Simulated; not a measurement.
Input file for C3H3NO, SMILES `CC(=O)C#N`:

```yaml
crystal:
  periodic: [false, false, false]
  atoms:
    - {symbol: C, position_ang: [-0.352172, -0.578461, 0.699419]}
    - {symbol: C, position_ang: [0.632065, 0.005183, -0.258623]}
    - {symbol: O, position_ang: [1.773682, -0.338072, -0.385391]}
    - {symbol: C, position_ang: [0.099577, 1.098384, -1.099819]}
    - {symbol: N, position_ang: [-0.333509, 1.946527, -1.744396]}
    - {symbol: H, position_ang: [-0.726414, 0.204798, 1.364658]}
    - {symbol: H, position_ang: [0.121209, -1.371896, 1.274297]}
    - {symbol: H, position_ang: [-1.214449, -0.966452, 0.149866]}
basis:
  gaussian: {orbitals: cc-pV(Q+d)Z}
correlation: {method: ccsd_t}
```

```sh
$ dft run in.yaml --threads 2 --pin off --events-out ev --progress --plain --max-ram 32768MiB --backend cuda --devices 0, --max-vram 18GiB
```

The program prints (abridged):

```
Functional definition: HF
2173 factors; integrals over basis functions are off by at most 6.9e-4 eV
mean field evaluation 1: about -6655.0723 eV, gradient 4.5e1 eV
mean field evaluation 2: about -6655.2331 eV, gradient 4.5e1 eV
mean field evaluation 4: about -6659.7114 eV, gradient 5.5e0 eV
mean field evaluation 8: about -6659.8366 eV, gradient 7.6e-1 eV
mean field evaluation 16: about -6659.8393 eV, gradient 3.0e-6 eV
mean field -6659.83932925 eV, -244.7445811486 hartree, gradient 3.0e-6 eV, S^2 0.000000; 0 other end points of the search recorded, 0 dependent functions left out
5 core orbitals not correlated: weight in the atoms' cores, before any rotation towards them, 1.000 or more for the frozen orbitals, at most 0.000 for the correlated occupied ones
reference -6659.83932925 eV, -244.7445811486 hartree; 13, 13 occupied and 347, 347 virtual orbitals, 2173 factors
second order -25.84690753 eV of doubles, -0.00000000 eV of singles
cycle   1  -24.99836046 eV  change    8.5e-1 eV  update   1.3e-1
cycle   2  -25.75078940 eV  change   -7.5e-1 eV  update   4.3e-2
cycle   3  -25.92350774 eV  change   -1.7e-1 eV  update   1.9e-2
cycle   4  -25.91491770 eV  change    8.6e-3 eV  update   5.6e-3
cycle   5  -25.91504051 eV  change   -1.2e-4 eV  update   2.4e-3
cycle   6  -25.91740041 eV  change   -2.4e-3 eV  update   7.4e-4
cycle   7  -25.91732003 eV  change    8.0e-5 eV  update   3.1e-4
cycle   8  -25.91718355 eV  change    1.4e-4 eV  update   1.0e-4
cycle   9  -25.91722999 eV  change   -4.6e-5 eV  update   4.0e-5
cycle  10  -25.91722140 eV  change    8.6e-6 eV  update   1.3e-5
perturbative correction -1.30446995 eV, -0.0479383866 hartree
Total energy: -6687.06102061 eV, -245.7449598545 hartree
```

Hardware: 2 threads of an AMD EPYC 7R13 on a shared host and a share of an NVIDIA H100 80 GB. Wall time 17 s, peak host memory 0.87 GiB.

The correlation energy is -27.222 eV, 4.8 % of it from (T); the T1 diagnostic reads 0.0146.
